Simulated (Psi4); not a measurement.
# C3H3NS (thiazole) at HF/6-31G(d) (spherical functions)

What is the vertical singlet–triplet gap of C3H3NS (thiazole) at HF/6-31G* (spherical functions)? 

The results are computed with Psi4 1.11.

3 further runs of the same task are left out: 3 set aside as unsound or not needed.

## 1. The system as given

C3H3NS: 8 atoms, total charge 0, spin state singlet. As SMILES, `c1cscn1`. Geometry: relaxed at PBE0-D4/def2-TZVP.

Bond lengths: C1–C2 1.361 Å, C2–S3 1.704 Å, S3–C4 1.716 Å, C1–N5 1.363 Å, C4–N5 1.296 Å, C1–H6 1.082 Å, C2–H7 1.079 Å, C4–H8 1.082 Å. Some angles: C1–C2–S3 109.5°, C2–C1–N5 115.8°, C2–S3–C4 89.4°, S3–C4–N5 115.0°, C1–N5–C4 110.4°, C1–C2–H7 128.7°, S3–C2–H7 121.8°, C2–C1–H6 124.8°, N5–C1–H6 119.4°, S3–C4–H8 121.0°.

## 2. Energy and forces at HF/6-31G(d) (spherical functions)

File calc.py:

```python
import psi4

psi4.set_memory('1600 MB')
psi4.set_num_threads(1)
psi4.core.set_output_file('c3h3ns.out', False)

molecule = psi4.geometry("""
C
C 1 1.361163
S 2 1.704418 1 109.4639
C 3 1.715542 2 89.42383 1 -0.00079
N 4 1.296219 3 114.98198 2 0.00024
H 1 1.081966 2 124.80292 3 -179.99337
H 2 1.078508 1 128.73673 6 0.01365
H 4 1.081869 5 124.01832 1 179.98931
symmetry c1
""")

psi4.set_options({
    'basis': '6-31G*',
    'reference': 'rhf',
    'puream': True,
    'e_convergence': 1e-09,
    'd_convergence': 1e-08,
    'scf_type': 'pk',
})

energy_value, wavefunction = psi4.gradient('hf', molecule=molecule, return_wfn=True)
psi4.oeprop(wavefunction, 'WIBERG_LOWDIN_INDICES', 'QUADRUPOLE', 'MULLIKEN_CHARGES')
print('gradient / Eh bohr^-1')
print(energy_value.np.round(6))
print(f'energy = {wavefunction.energy():.10f} Eh')
```

Run with:

```
$ python calc.py
```

c3h3ns.out:

```text
[...]
  Running in c1 symmetry.
[...]
  Nuclear repulsion =  206.486917231565343
[...]
  Multiplicity = 1
[...]
  Nalpha       = 22
  Nbeta        = 22
[...]
    Number of basis functions: 80
[...]
   @RHF iter   1:  -567.19750305786965   -1.67037e-01   4.53876e-03 ADIIS/DIIS
[...]
   @RHF iter  14:  -567.28547647294135   -1.81899e-12   6.39943e-09 DIIS
[...]
    Orbital Energies [Eh]
    ---------------------
    Doubly Occupied:
       1A    -91.978312     2A    -15.574942     3A    -11.306080
       4A    -11.267705     5A    -11.264934     6A     -8.995602
       7A     -6.677250     8A     -6.676340     9A     -6.674750
      10A     -1.289050    11A     -1.073110    12A     -1.006159
      13A     -0.803837    14A     -0.775958    15A     -0.698565
      16A     -0.595762    17A     -0.571109    18A     -0.563043
      19A     -0.506546    20A     -0.430587    21A     -0.390362
      22A     -0.342405
[...]
  @RHF Final Energy:  -567.28547647294135
   => Energetics <=
    Nuclear Repulsion Energy =            206.4869172315653429
    One-Electron Energy =               -1188.6199709347629323
    Two-Electron Energy =                 414.8475772302561495
    Total Energy =                       -567.2854764729413546
[...]
  -Total Gradient:
     Atom            X                  Y                   Z
    ------   -----------------  -----------------  -----------------
       1       -0.000009927191    -0.011229718405    -0.015410149778
       2        0.000006307154    -0.013106739193     0.014012759472
       3        0.000003136471     0.008139039740    -0.004485510030
       4        0.000013541384    -0.008871182200     0.016459450707
       5       -0.000001710007     0.021665072311    -0.011793907675
       6        0.000006950293     0.006764314917    -0.004093325155
       7       -0.000007716974     0.004659976037     0.005325585699
       8       -0.000010581131    -0.008020763207    -0.000014903240
[...]
 Multipole Moments:
 ------------------------------------------------------------------------------------
     Multipole            Electronic (a.u.)      Nuclear  (a.u.)        Total (a.u.)
 ------------------------------------------------------------------------------------
 L = 1.  Multiply by 2.5417464519 to convert [e a0] to [Debye]
 Dipole X            :          0.0001182           -0.0001672           -0.0000490
 Dipole Y            :         -1.6276143            1.7676560            0.1400417
 Dipole Z            :          1.6336833           -1.0424265            0.5912567
 Magnitude           :                                                    0.6076152
 L = 2.  Multiply by 1.3450342976 to convert [e a0^2] to [Debye ang]
 Quadrupole XX       :        -28.7157233            0.0000002          -28.7157231
 Quadrupole XY       :         -0.0019400            0.0021951            0.0002551
[...]
  Mulliken Charges: (a.u.)
   Center  Symbol    Alpha    Beta     Spin     Total
       1     C     2.97782  2.97782  0.00000  0.04437
       2     C     3.23232  3.23232  0.00000 -0.46463
       3     S     7.84792  7.84792  0.00000  0.30415
       4     C     3.07192  3.07192  0.00000 -0.14385
       5     N     3.72163  3.72163  0.00000 -0.44327
       6     H     0.39129  0.39129  0.00000  0.21741
       7     H     0.37707  0.37707  0.00000  0.24587
       8     H     0.38003  0.38003  0.00000  0.23995
   Total alpha = 22.00000, Total beta = 22.00000, Total charge = -0.00000
[...]
```

Standard output:

```text
gradient / Eh bohr^-1
[[-1.0000e-05 -1.1230e-02 -1.5410e-02]
 [ 6.0000e-06 -1.3107e-02  1.4013e-02]
 [ 3.0000e-06  8.1390e-03 -4.4860e-03]
 [ 1.4000e-05 -8.8710e-03  1.6459e-02]
 [-2.0000e-06  2.1665e-02 -1.1794e-02]
 [ 7.0000e-06  6.7640e-03 -4.0930e-03]
 [-8.0000e-06  4.6600e-03  5.3260e-03]
 [-1.1000e-05 -8.0210e-03 -1.5000e-05]]
energy = -567.2854764729 Eh
```

It took 8.4 s on 1 thread of Intel Xeon Platinum 8259CL at 2.50GHz (Skylake/Cascade Lake), shared host; peak memory 0.27 GiB.

## 3. The triplet at the same level

File c3h3ns.json:

```json
{
  "schema_name": "qcschema_input",
  "schema_version": 1,
  "molecule": {
    "schema_name": "qcschema_molecule",
    "schema_version": 2,
    "symbols": ["C", "C", "S", "C", "N", "H", "H", "H"],
    "geometry": [-0.59696448, 1.50157638, 0.88174621, 1.88311208, 0.90782443, 0.54556393, 2.11252483, -1.85571105, -1.09282862, -1.12325321, -2.01709367, -1.20961369, -2.29167087, -0.16232747, -0.1165961, -1.27688794, 3.16188975, 1.8623251, 3.53435477, 1.93035524, 1.1633154, -2.06698244, -3.57422799, -2.13935895],
    "molecular_charge": 0,
    "molecular_multiplicity": 3,
    "fix_symmetry": "c1"
  },
  "driver": "gradient",
  "model": {
    "method": "hf",
    "basis": "6-31G*"
  },
  "keywords": {
    "reference": "uhf",
    "puream": true,
    "e_convergence": 1e-09,
    "d_convergence": 1e-08,
    "scf_type": "pk",
    "maxiter": 200,
    "scf_properties": ["QUADRUPOLE", "MULLIKEN_CHARGES", "DIPOLE"]
  }
}
```

Run with:

```
$ psi4 --qcschema c3h3ns.json -n 1 --memory 1600MB
```

stdout (excerpt; [...] marks lines left out):

```text
[...]
  Running in c1 symmetry.
[...]
  Nuclear repulsion =  206.486931497896961
[...]
  Multiplicity = 3
[...]
  Nalpha       = 23
  Nbeta        = 21
[...]
    Number of basis functions: 80
[...]
   @UHF iter   1:  -567.04947512922888   -1.90083e-02   4.81508e-03 DIIS/ADIIS
[...]
   @UHF iter  20:  -567.17437859977622   -5.00222e-12   8.95375e-09 DIIS
[...]
   @S^2 Observed:                2.212349422E+00
[...]
  @UHF Final Energy:  -567.17437859977622
   => Energetics <=
    Nuclear Repulsion Energy =            206.4869314978969612
    One-Electron Energy =               -1188.6317475683877092
    Two-Electron Energy =                 414.9704374707144439
    Total Energy =                       -567.1743785997762188
  UHF NO Occupations:
  HONO-2 :   21  A 1.9037206
  HONO-1 :   22  A 1.0000000
[...]
 Multipole Moments:
[...]
  Mulliken Charges: (a.u.)
   Center  Symbol    Alpha    Beta     Spin     Total
       1     C     3.41224  2.52670  0.88554  0.06107
       2     C     3.73382  2.69374  1.04008 -0.42755
       3     S     7.90960  7.86373  0.04587  0.22667
       4     C     3.52885  2.63216  0.89669 -0.16101
       5     N     3.39533  4.01589 -0.62056 -0.41122
       6     H     0.34849  0.42282 -0.07433  0.22869
       7     H     0.32763  0.42395 -0.09632  0.24841
       8     H     0.34404  0.42102 -0.07698  0.23494
   Total alpha = 23.00000, Total beta = 21.00000, Total charge = -0.00000
[...]
  -Total Gradient:
     Atom            X                  Y                   Z
    ------   -----------------  -----------------  -----------------
       1        0.174111126858    -0.017950376064    -0.009516129738
       2       -0.143251207283     0.012323580057     0.006383716361
       3       -0.057324679203     0.030337414894     0.017631562423
       4        0.022504564878     0.029092297736     0.017400407686
       5       -0.001185616441    -0.056408991523    -0.033480304858
       6       -0.000757807947     0.007042316684     0.004172831006
       7        0.007427954250     0.002710160158     0.001653707215
       8       -0.001524335115    -0.007146401940    -0.004245790096
[...]
```

The result, in JSON:

```text
{
 "driver": "gradient",
 "model": {
  "method": "hf",
  "basis": "6-31G*"
 },
 "success": true,
 "return_result": [0.1741111268584603, -0.017950376064226975, -0.009516129737732186, -0.14325120728331892, 0.012323580057091912, 0.006383716361266286, -0.05732467920277046, 0.03033741489363509, 0.01763156242259556, 0.02250456487821445, 0.029092297736370287, 0.01740040768617092, -0.001185616441096271, -0.0564089915233356, -0.033480304857925705, -0.0007578079472563976, 0.007042316683694538, 0.00417283100623006, 0.007427954250264712, 0.002710160158166025, 0.0016537072148433002, -0.001524335114813119, -0.007146401939867819, -0.004245790095946805],
 "properties": {
  "calcinfo_nbasis": 80,
  "calcinfo_nmo": 80,
  "calcinfo_nalpha": 23,
  "calcinfo_nbeta": 21,
  "calcinfo_natom": 8,
  "nuclear_repulsion_energy": 206.48693149789696,
  "return_energy": -567.1743785997762,
  "return_gradient": [0.1741111268584603, -0.017950376064226975, -0.009516129737732186, -0.14325120728331892, 0.012323580057091912, 0.006383716361266286, -0.05732467920277046, 0.03033741489363509, 0.01763156242259556, 0.02250456487821445, 0.029092297736370287, 0.01740040768617092, -0.001185616441096271, -0.0564089915233356, -0.033480304857925705, -0.0007578079472563976, 0.007042316683694538, 0.00417283100623006, 0.007427954250264712, 0.002710160158166025, 0.0016537072148433002, -0.001524335114813119, -0.007146401939867819, -0.004245790095946805],
  "scf_one_electron_energy": -1188.6317475683877,
  "scf_two_electron_energy": 414.97043747071444,
  "scf_dipole_moment": [0.38478109221361967, 0.3185230717368466, 0.19158744301853825],
  "scf_total_energy": -567.1743785997762,
  "scf_total_gradient": [0.1741111268584603, -0.017950376064226975, -0.009516129737732186, -0.14325120728331892, 0.012323580057091912, 0.006383716361266286, -0.05732467920277046, 0.03033741489363509, 0.01763156242259556, 0.02250456487821445, 0.029092297736370287, 0.01740040768617092, -0.001185616441096271, -0.0564089915233356, -0.033480304857925705, -0.0007578079472563976, 0.007042316683694538, 0.00417283100623006, 0.007427954250264712, 0.002710160158166025, 0.0016537072148433002, -0.001524335114813119, -0.007146401939867819, -0.004245790095946805],
  "scf_iterations": 20
 }
}
```

Run time: 9 s. Hardware: 1 thread of Intel Xeon Platinum 8259CL at 2.50GHz (Skylake/Cascade Lake), shared host; peak memory 0.27 GiB.

## 4. Outcome

Level: HF/6-31G* (spherical functions).

```
                                        quantity          value
                           singlet: total energy  -567.28548 Eh
                          singlet: dipole moment         1.54 D
                            singlet: HOMO energy       -9.32 eV
                            singlet: LUMO energy        3.25 eV
                          singlet: HOMO–LUMO gap       12.57 eV
               singlet: largest force on an atom     1.268 eV/Å
                           triplet: total energy  -567.17438 Eh
                          triplet: dipole moment         1.36 D
     triplet: HOMO energy (highest over α and β)       -5.98 eV
      triplet: LUMO energy (lowest over α and β)        0.75 eV
                                   triplet: ⟨S²⟩          2.212
               triplet: largest force on an atom     9.014 eV/Å
vertical energy of the triplet above the singlet       3.023 eV
```

In words: At this shape the triplet lies 3.02 eV (292 kJ/mol) above the singlet. The largest force (singlet) is 1.27 eV/Å: the shape isn't a stationary point for this species at this level. Mulliken charges (singlet) run from -0.46 on C2 to +0.30 on S3; they depend strongly on the basis. ⟨S²⟩ (triplet) is 2.21 where a pure triplet has 2.00: the reference is spin-contaminated. Mulliken charges (triplet) run from -0.43 on C2 to +0.25 on H7; they depend strongly on the basis.
